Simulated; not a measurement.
`C=CCC=O` + NH₃ → `C=CCN` + `C=O`  (substitution at a C–C bond)

Gas-phase electronic energies from the program, PBE0-D4/def2-TZVP geometries. CCSD(T)/CBS is the MP2 limit (def2-TZVPP, def2-QZVPP) plus CCSD(T) − MP2 in def2-TZVPP, frozen cores. This one scheme is used for every species. DFT in def2-TZVPP. B3LYP here is the variant with VWN-RPA as its local correlation; programs differ in this. Each species was taken in one conformer, which may not be the lowest.

```
             level  ΔE (kcal/mol)  difference from CCSD(T)/CBS
          B3LYP-D4           17.4                         -0.3
           ωB97M-V           17.7                          0.0
            B2PLYP           17.4                         -0.3
               PBE           18.1                          0.4
             B3LYP           17.2                         -0.5
    MP2/def2-TZVPP           18.1                          0.4
SCS-MP2/def2-TZVPP           16.9                         -0.8
   CCSD/def2-TZVPP           16.9                         -0.8
     HF/def2-QZVPP           16.1                         -1.6
SCS-MP2/def2-QZVPP           17.2                         -0.5
       CCSD(T)/CBS           17.7                            0
```

Largest T1 diagnostic among the species: 0.015.

In def2-TZVPP, CCSD(T) changes the Hartree–Fock value by +1.1 kcal/mol (the triples alone add +0.3 kcal/mol) and MP2 changes it by +2.0 kcal/mol.

CCSD(T)/CBS has its own doubt, a few kJ/mol and more with outer-core shells, so smaller differences from it don't rank the levels.

Wall times of runs on species here (4 to 11 atoms): PBE0-D4/def2-TZVPP single point (4 runs), 0.35 to 1.9 s each; wB97M-V/def2-TZVPP single point (4 runs), 1.2 to 7 s each; PBE0-D4/def2-TZVP relaxation (4 runs), 2.4 to 14 s each; CCSD(T)/def2-TZVPP single point (4 runs), 1 to 61 s each. They ran on 2 to 4 threads of AMD EPYC 7R13 or AMD EPYC 9R45 (where recorded). Some hosts were shared, and the program was a development build.
